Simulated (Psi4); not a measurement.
**SiO2 (silicon dioxide molecule) at SCAN/pcseg-2 (sweep point 10)**

Aim: the vertical singlet–triplet gap of SiO2 (silicon dioxide molecule) at SCAN/pcseg-2 (sweep point 10), from 2 runs. 

The calculation is run with Psi4 1.11.

## 1. The system as given

The species is SiO2 (3 atoms), meant as a singlet with charge 0. As SMILES, `O=[Si]=O`. The shape is that of a PBE0-D4/def2-TZVP optimisation.

Bond lengths: O1–Si2 1.506 Å, Si2–O3 1.506 Å. Angles: O1–Si2–O3 180.0°.

## 2. The energy at SCAN/pcseg-2 (sweep point 10)

The input, input.in:

```
memory 1600 MB

molecule {
  0 1
  O      0.697730     1.229600     0.518760
  Si    -0.000010     0.000000     0.000000
  O     -0.697730    -1.229610    -0.518760
  symmetry c1
}

set globals {
  basis                pcseg-2
  puream               true
  scf_type             pk
  dft_radial_points    99
  dft_spherical_points 590
}

result, w = energy('scan', return_wfn=True)
```

On the command line:

```
$ psi4 -n 1 input.in input.out
```

input.out:

```text
[...]
  Running in c1 symmetry.
[...]
  Nuclear repulsion =   89.956438948079580
[...]
  Multiplicity = 1
[...]
  Nalpha       = 15
  Nbeta        = 15
[...]
    Number of basis functions: 94
[...]
   @RKS iter   1:  -439.46522066635100   -6.43084e-02   1.25124e-02 DIIS/ADIIS
[...]
   @RKS iter   9:  -439.99338841271100   -1.45401e-07   5.80512e-07 DIIS
[...]
    Orbital Energies [Eh]
    ---------------------
    Doubly Occupied:
       1A    -65.886342     2A    -18.974933     3A    -18.974932
       4A     -5.278051     5A     -3.623682     6A     -3.623682
       7A     -3.613383     8A     -0.966411     9A     -0.942440
      10A     -0.438501    11A     -0.370303    12A     -0.360564
      13A     -0.360564    14A     -0.322678    15A     -0.322678
[...]
  @RKS Final Energy:  -439.99338841271100
   => Energetics <=
    Nuclear Repulsion Energy =             89.9564389480795796
    One-Electron Energy =                -787.3984605843218105
    Two-Electron Energy =                 295.5553472866862421
    DFT Exchange-Correlation Energy =     -38.1067140631550529
    Empirical Dispersion Energy =           0.0000000000000000
    VV10 Nonlocal Energy =                  0.0000000000000000
    Total Energy =                       -439.9933884127109991
[...]
 Multipole Moments:
 ------------------------------------------------------------------------------------
     Multipole            Electronic (a.u.)      Nuclear  (a.u.)        Total (a.u.)
 ------------------------------------------------------------------------------------
 L = 1.  Multiply by 2.5417464519 to convert [e a0] to [Debye]
 Dipole X            :         -0.0000234           -0.0000001           -0.0000235
 Dipole Y            :         -0.0000004           -0.0000000           -0.0000004
 Dipole Z            :         -0.0000011           -0.0000000           -0.0000011
 Magnitude           :                                                    0.0000236
[...]
```

Run time: 11 s. Hardware: 1 thread of Intel Xeon 6975P-C (Granite Rapids), shared host; peak memory 0.86 GiB.

## 3. The triplet at the same level

The input, job.dat:

```
memory 1600 MB

molecule {
  0 3
  O      0.697730     1.229600     0.518760
  Si    -0.000010     0.000000     0.000000
  O     -0.697730    -1.229610    -0.518760
  units angstrom
  symmetry c1
}

set {
  basis pcseg-2
  reference uks
  puream true
  scf_type pk
  dft_radial_points 99
  dft_spherical_points 590
  maxiter 100
}

energy('scan')
```

On the command line:

```
$ psi4 job.dat job.out -n 1
```

job.out:

```text
[...]
  Running in c1 symmetry.
[...]
  Nuclear repulsion =   89.956438948079580
[...]
  Multiplicity = 3
[...]
  Nalpha       = 16
  Nbeta        = 14
[...]
    Number of basis functions: 94
[...]
   @UKS iter   1:  -439.57422507412900   -1.73313e-01   9.16112e-03 ADIIS/DIIS
[...]
   @UKS iter   9:  -439.85942292830896   -2.67868e-07   9.90818e-07 DIIS
[...]
   @S^2 Observed:                2.014096654E+00
[...]
    Orbital Energies [Eh]
    ---------------------
    Alpha Occupied:
       1A    -65.873067     2A    -19.020290     3A    -19.020273
       4A     -5.262114     5A     -3.607085     6A     -3.606423
       7A     -3.600579     8A     -1.015721     9A     -0.994785
      10A     -0.476015    11A     -0.425462    12A     -0.411921
      13A     -0.398106    14A     -0.390033    15A     -0.355691
      16A     -0.198778
    Alpha Virtual:
      17A     -0.095672    18A     -0.082656    19A      0.092990
      20A      0.153493    21A      0.159837    22A      0.217952
      23A      0.330070    24A      0.342440    25A      0.350708
[...]
  @UKS Final Energy:  -439.85942292830896
   => Energetics <=
    Nuclear Repulsion Energy =             89.9564389480795796
    One-Electron Energy =                -786.8747038343481108
    Two-Electron Energy =                 295.1415600100631309
    DFT Exchange-Correlation Energy =     -38.0827180521036013
    Empirical Dispersion Energy =           0.0000000000000000
    VV10 Nonlocal Energy =                  0.0000000000000000
    Total Energy =                       -439.8594229283089589
[...]
 Multipole Moments:
 ------------------------------------------------------------------------------------
     Multipole            Electronic (a.u.)      Nuclear  (a.u.)        Total (a.u.)
 ------------------------------------------------------------------------------------
 L = 1.  Multiply by 2.5417464519 to convert [e a0] to [Debye]
 Dipole X            :          0.0000136           -0.0000001            0.0000135
 Dipole Y            :         -0.0000025           -0.0000000           -0.0000025
 Dipole Z            :         -0.0002851           -0.0000000           -0.0002851
 Magnitude           :                                                    0.0002854
[...]
```

Wall time 14 s (1 thread of Intel Xeon 6975P-C (Granite Rapids), shared host); peak memory 0.86 GiB.

## 4. Outcome

At SCAN/pcseg-2 (sweep point 10):

```
                                        quantity          value
                           singlet: total energy  -439.99339 Eh
                          singlet: dipole moment         0.00 D
                            singlet: HOMO energy       -8.78 eV
                            singlet: LUMO energy       -4.33 eV
                          singlet: HOMO–LUMO gap        4.45 eV
                           triplet: total energy  -439.85942 Eh
                          triplet: dipole moment         0.00 D
     triplet: HOMO energy (highest over α and β)       -5.41 eV
                                   triplet: ⟨S²⟩          2.014
vertical energy of the triplet above the singlet       3.645 eV
```

What this shows: At this shape the triplet lies 3.65 eV (352 kJ/mol) above the singlet.
